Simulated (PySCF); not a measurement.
CCl4, charge -1, doublet, at the geometry of the source list (a state made from the parent by changing its charge; the spin is typed, not shown lowest) (in this run its highest filled SCF level lies above zero, so its values depend strongly on the basis, on diffuse functions most of all); MP2/STO-3G (PySCF).

The PySCF input:
```python
from pyscf import gto, scf, mp

mol = gto.Mole()
mol.atom = '''
    Cl    1.347700   -1.142000   -0.091000
    C     0.000000    0.000000    0.000000
    Cl    0.627200    1.653900   -0.005500
    Cl   -1.064200   -0.231600   -1.393800
    Cl   -0.910800   -0.280300    1.490200
'''
mol.basis = 'sto-3g'
mol.charge = -1
mol.spin = 1
mol.verbose = 4
mol.cart = True
mol.build()

mf = scf.UHF(mol)
mf.kernel()

pt = mp.MP2(mf)
pt.kernel()
print('E(MP2) = %.10f' % pt.e_tot)
```

What the program printed (banner, timings and long lists left out):

```
PySCF version 2.14.0

[INPUT] verbose = 4
[INPUT] num. atoms = 5
[INPUT] num. electrons = 75
[INPUT] charge = -1
[INPUT] spin (= nelec alpha-beta = 2S) = 1
[INPUT] symmetry False subgroup None
[INPUT] Mole.unit = angstrom
[INPUT] Cartesian GTO integrals (6d 10f)
[INPUT] Symbol           X                Y                Z      unit          X                Y                Z       unit  Magmom
[INPUT]  1 Cl     1.347700000000  -1.142000000000  -0.091000000000 AA    2.546783898076  -2.158067234253  -0.171965077335 Bohr   0.0
[INPUT]  2 C      0.000000000000   0.000000000000   0.000000000000 AA    0.000000000000   0.000000000000   0.000000000000 Bohr   0.0
[INPUT]  3 Cl     0.627200000000   1.653900000000  -0.005500000000 AA    1.185236225327   3.125418037418  -0.010393493685 Bohr   0.0
[INPUT]  4 Cl    -1.064200000000  -0.231600000000  -1.393800000000 AA   -2.011046541762  -0.437660570449  -2.633900272419 Bohr   0.0
[INPUT]  5 Cl    -0.910800000000  -0.280300000000   1.490200000000 AA   -1.721162554254  -0.529690232716   2.816069870827 Bohr   0.0

nuclear repulsion = 439.730367633045
number of shells = 23
number of NR pGTOs = 123
number of NR cGTOs = 41
basis = sto-3g
ecp = {}

******** <class 'pyscf.scf.uhf.UHF'> ********
method = UHF
initial guess = minao
damping factor = 0
level_shift factor = 0
DIIS = <class 'pyscf.scf.diis.CDIIS'>
diis_start_cycle = 1
diis_space = 8
diis_damp = 0
SCF conv_tol = 1e-09
SCF conv_tol_grad = None
SCF max_cycles = 50
direct_scf = True
direct_scf_tol = 1e-13
number electrons alpha = 38  beta = 37
Set gradient conv threshold to 3.16228e-05
init E= -1855.107176204

cycle= 1 E= -1855.38555183184  delta_E= -0.278  |g|= 0.353  |ddm|= 3.04
cycle= 2 E= -1855.4710467173  delta_E= -0.0855  |g|= 0.165  |ddm|= 0.802
cycle= 3 E= -1855.49032541309  delta_E= -0.0193  |g|= 0.0133  |ddm|= 0.24
cycle= 4 E= -1855.49066309723  delta_E= -0.000338  |g|= 0.00329  |ddm|= 0.0504
cycle= 5 E= -1855.4906855675  delta_E= -2.25e-05  |g|= 0.00201  |ddm|= 0.00895
cycle= 6 E= -1855.4906995266  delta_E= -1.4e-05  |g|= 0.000241  |ddm|= 0.0131
cycle= 7 E= -1855.49069969965  delta_E= -1.73e-07  |g|= 2.09e-05  |ddm|= 0.00154
cycle= 8 E= -1855.49069970048  delta_E= -8.34e-10  |g|= 4.2e-06  |ddm|= 8.44e-05
Extra cycle  E= -1855.49069970052  delta_E= -3.91e-11  |g|= 2.13e-06  |ddm|= 1.72e-05
converged SCF energy = -1855.49069970052  <S^2> = 0.75371799  2S+1 = 2.0037145

******** <class 'pyscf.mp.ump2.UMP2'> ********
nocc = (np.int64(38), np.int64(37)), nmo = (41, 41)
E(UMP2) = -1855.56374498455  E_corr = -0.0730452840320422
E(SCS-UMP2) = -1855.56749156278  E_corr = -0.076791862263812
E_corr(same-spin) = -0.0125336291245831
E_corr(oppo-spin) = -0.0605116549074592
E(MP2) = -1855.5637449846
```
